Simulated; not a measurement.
# Relative stability

Two relaxed structures of C₃HO (charge -1), singlet (PBE0-D4/def2-TZVPD; forces vanish, vibrations not checked).

A:

| atom | x (Å) | y (Å) | z (Å) |
| --- | --- | --- | --- |
| C1 | 0.1604 | 1.3893 | -0.3622 |
| C2 | 0.2304 | 0.0457 | 0.0423 |
| C3 | 0.1491 | -1.1538 | 0.3755 |
| O4 | 1.0643 | 2.2184 | -0.4285 |
| H5 | -0.8660 | 1.7178 | -0.6562 |

B:

C1  (0.010, 1.436, -0.289)
C2  (0.048, 0.125, -0.005)
C3  (0.363, -1.049, 0.365)
O4  (0.554, -2.199, 0.679)
H5  (-0.975, 1.686, -0.750)
(Å)

Computed with an electronic-structure code (basis: def2-TZVPPD); correlated methods freeze the cores. B3LYP uses VWN-RPA correlation.

Which structure is lower at CCSD(T), and by how much? (To be estimated.)

Computed: A, by 21.21 kcal/mol (electronic energy, against the other). By their contacts, A is C₃HO ([C][C][CH][O]), total charge -1 and B is C₃HO ([CH][C][C][O]), total charge -1.

All methods give the same order:

```
   method  E(B) − E(A) (kcal/mol)
   PBE-D4                   14.36
r2SCAN-D4                   15.89
  PBE0-D4                   16.54
 B3LYP-D4                   17.30
  wB97M-V                   20.22
       HF                   23.55
      MP2                   22.44
     CCSD                   22.03
  CCSD(T)                   21.21
```

The T1 diagnostic stays at or below 0.023. The restricted Hartree–Fock reference is unstable towards an unrestricted one at one or more of these structures.

Labels in which every atom is bracketed show which atoms are joined, not bond orders.

For scale, one of the runs: CCSD(T)/def2-TZVPPD, 168 basis functions, launched by `dft run in.yaml --threads 2 --pin off --events-out ev --progress --plain --max-ram 4352MiB`. Hardware: 2 CPU threads of an Arm Neoverse V1, shared host. Wall time 28 s; peak host memory 1.5 GiB.
